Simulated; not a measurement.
A nudged elastic band was laid between two geometries of CH4OS2 (8 atoms, charge 0, multiplicity 1).

Level of theory: RKS PBE-D4/STO-3G.

* movable images: 7
* climbing image: yes
* spring: 5.0 eV/Å²
* optimiser: quadratic models (default)
* start path: through a guess of the saddle point
* force threshold: 0.03 eV/Å
* iteration limit: 60
* end points: relaxed

First end point:

```xyz
8
Properties=species:S:1:pos:R:3
C -0.403 1.113 -0.490
S 0.305 0.784 1.177
S 1.493 -0.911 0.752
O 0.357 -2.239 1.016
H 0.383 1.247 -1.259
H -0.989 2.049 -0.430
H -1.085 0.307 -0.826
H -0.059 -2.351 0.061
```

Last end point:

```xyz
8
Properties=species:S:1:pos:R:3
C -0.454 1.223 -0.504
S 0.380 0.653 1.033
S -0.352 -1.326 1.142
O 0.761 -2.189 0.077
H -0.137 0.636 -1.389
H -0.171 2.280 -0.673
H -1.557 1.168 -0.426
H 1.531 -2.444 0.740
```

(1) Which bonds break or form, and what moves?

(2) What energy profile does the band end with?

(3) What is the geometry of the highest image?

## Answers

(1) No bond is made or broken. The dihedral C1–S2–S3–O4 goes from -89 to 84°.

(2) The forces met the threshold. The highest image is number 4 of 0 to 8, 0.228 eV above the first end and 0.249 eV above the last; the last end lies 0.022 eV below the first. Beside the main top the profile has a ripple of under 15 meV (maxima at images 4, 6), which may be a very shallow well or noise. A vibrational analysis at the climbing image gives one clearly imaginary mode, 86i cm⁻¹: a first-order saddle point. Limits of this set-up: minimal basis.

```tsv
image	path coordinate (Å)	energy (eV)	dihedral C1–S2–S3–O4 (°)
0	0.00	0.000	-89
1	0.51	0.028	-74
2	1.01	0.112	-57
3	1.52	0.194	-37
4	2.02	0.228	-11
5	3.69	0.036	61
6	5.37	0.049	107
7	7.04	0.014	85
8	8.71	-0.022	84
```

(3) 
```xyz
8
Properties=species:S:1:pos:R:3:forces:R:3
C -0.263 0.932 -0.470 0.00 0.00 0.00
S 0.848 1.163 0.948 0.00 0.00 0.00
S 0.976 -0.965 1.517 0.00 0.00 0.00
O -0.297 -1.642 0.519 0.00 0.00 0.00
H 0.243 1.069 -1.446 0.00 0.00 0.00
H -1.123 1.625 -0.418 0.00 0.00 0.00
H -0.639 -0.124 -0.385 0.00 0.00 0.00
H 0.253 -2.059 -0.266 0.00 0.00 0.00
```

The run took 4.7 min on 1 thread of Arm Neoverse V1 (shared host), peak memory 0.09 GiB.
